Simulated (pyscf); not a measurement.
**Insertion: `[SiH3][AsH2]` + `[SiH2]` [singlet] → `[SiH3][SiH2][AsH2]`**

Gas phase, singlet surface, charge 0. Bonds broken: As1–Si2. Bonds formed: As1–Si8, Si2–Si8. Structures and frequencies: ωB97X-D3(BJ)/def2-SVP in PySCF. Correlated levels are frozen-core, on RHF or UHF. ΔMP2 is the change of the MP2 total energy from the triple- to the quadruple-zeta basis.

Transition state (Å):

```xyz
10

As    -1.2014    -1.5092     0.2669
Si     0.0143     0.5454     0.6486
H     -0.9332    -2.0984    -1.0936
H     -2.6920    -1.3177     0.1431
H     -0.2215     0.4752     2.1242
H     -0.0470     1.9829     0.3010
H      1.3549    -0.0193     0.3319
Si    -1.7174     0.3223    -1.7487
H     -0.2385     0.7372    -1.7264
H     -2.1389     1.3858    -0.7374
```

One imaginary mode, 256i cm⁻¹; descent along it reached the two sides named, in the forms told below.

```tsv
bond	change	reactant side (Å)	saddle	product side
As1–Si2	breaks	2.360	2.418	3.1
As1–Si8	forms	3.0	2.8	2.416
Si2–Si8	forms	3.5	3.0	2.519
```

Electronic energies relative to the separated reactants (kcal/mol):

| level | barrier | reaction energy | reverse barrier |
|---|---|---|---|
| ωB97X-D3(BJ)/def2-TZVP | -2.7 | -64.6 | 61.9 |
| PBE/def2-TZVP | -3.2 | -59.7 | 56.5 |
| r²SCAN/def2-TZVP | -2.3 | -63.4 | 61.1 |
| B3LYP-D3(BJ)/def2-TZVP | 1.7 | -57.9 | 59.5 |
| PBE0-D3(BJ)/def2-TZVP | -3.7 | -63.3 | 59.5 |
| M06-2X/def2-TZVP | 1.2 | -56.8 | 58.0 |
| ωB97M-D3(BJ)/def2-TZVP | 2.3 | -55.5 | 57.7 |
| HF/def2-TZVP | 21.7 | -51.0 | 72.7 |
| MP2/def2-QZVPP | 1.0 | -61.2 | 62.2 |
| CCSD/def2-TZVPP | 8.2 | -55.0 | 63.2 |
| CCSD(T)/def2-TZVPP | 4.8 | -56.5 | 61.2 |
| CCSD(T)/def2-TZVPP + ΔMP2(QZVPP) | 3.9 | -57.5 | 61.4 |

With CCSD(T)/def2-TZVPP + ΔMP2(QZVPP) energies and thermal terms (ideal gas, 1 atm, RRHO with modes under 100 cm⁻¹ raised to 100, one conformer, R ln 2 for rigid chiral ones), in kcal/mol:

```
T (K)  ΔH‡   ΔG‡     ΔH     ΔG
-----  ---  ----  -----  -----
298    5.6  17.2  -54.8  -44.4
600    5.7  29.0  -54.2  -34.1
900    6.1  40.5  -53.2  -24.2
1200   6.6  51.9  -52.2  -14.7
```

On the reactant side the descent ends in an adduct with a H–Si contact, 13.2 kcal/mol under the separated species and 10.5 kcal/mol under the saddle at ωB97X-D3(BJ)/def2-TZVP. On the product side the descent ends in another minimum, of other shape or electronic state, 44.3 kcal/mol over the lowest minimum found and 17.6 kcal/mol under the saddle at ωB97X-D3(BJ). At ωB97X-D3(BJ), PBE, r²SCAN, PBE0-D3(BJ) the saddle lies under the separated reactants, which points to a path from their complex (located at ωB97X-D3(BJ) alone). H₃Si–SiH₂–AsH₂ lies 7.4 kcal/mol over its isomer H₃Si–AsH–SiH₃, and others may lie lower still (electronic energy, ωB97M-D3(BJ)). One saddle was located; it need not be the lowest between these sides. The CCSD(T) − MP2 part came from the unnamed code, without density fitting, on the same reference. The frozen core leaves the outer d or s,p core shells of the metals and heavy elements correlated in the MP2 and CC values, and def2-TZVPP describes them poorly, which can shift differences by a few kcal/mol. Elements up to Kr have no core potential and no relativistic terms here.
